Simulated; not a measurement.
Reactions of C4H5ClO (`CC(C=O)=CCl`).

Gas-phase electronic energies from the program, PBE0-D4/def2-TZVP geometries. CCSD(T)/CBS is the MP2 limit (def2-TZVPP, def2-QZVPP) plus CCSD(T) − MP2 in def2-TZVPP, frozen cores. This one scheme is used for every species, atoms too. Double bonds are as drawn, so ΔE can hold a change between cis and trans. No spin–orbit coupling; open shells (•) take unrestricted orbitals. Spin–orbit coupling would lower the free atoms: a little for C, Cl, O. One conformer a species, not always the lowest.

Question: Order these by ΔE at CCSD(T)/CBS, lowest first. (Best estimate.)
A. `C/C(C=O)=C\Cl` → `ClC1=CCOC1`
B. `C/C(C=O)=C\Cl` + H₂O → `C/C(O)=C/Cl` + `C=O`
C. `C/C(C=O)=C\Cl` + HCl → `C/C(Cl)=C\Cl` + `C=O`
D. `C/C(C=O)=C\Cl` + H₂ → `C=C(C)C=O` + HCl
E. `C/C(C=O)=C\Cl` → `C=C(Cl)C(C)=O`
F. `C/C(C=O)=C\Cl` → 4 C• + Cl• + 5 H• + O•
G. `C/C(C=O)=C\Cl` → `OC1=C(CCl)C1`
H. `C/C(C=O)=C\Cl` → `C=C(C)C(=O)Cl`

Answer: D (-76.7 kJ/mol), H (-29.8 kJ/mol), E (+0.8 kJ/mol), A (+36.5 kJ/mol), B (+64.4 kJ/mol), C (+73.3 kJ/mol), G (+188.5 kJ/mol), F (+4614.8 kJ/mol).

Largest T1 diagnostic: 0.015, for `C=O`.

Wall-clock times of runs on species here (2 to 11 atoms): CCSD(T)/def2-QZVPP single point (4 runs), 0.15 to 7 s each on 2 threads; CCSD(T)/def2-TZVPP single point (12 runs), 0.1 s to 4.7 min each on 2 to 4 threads. They ran on various Arm Neoverse and Intel Xeon processors (where recorded). Some hosts were shared, and the program was a development build.
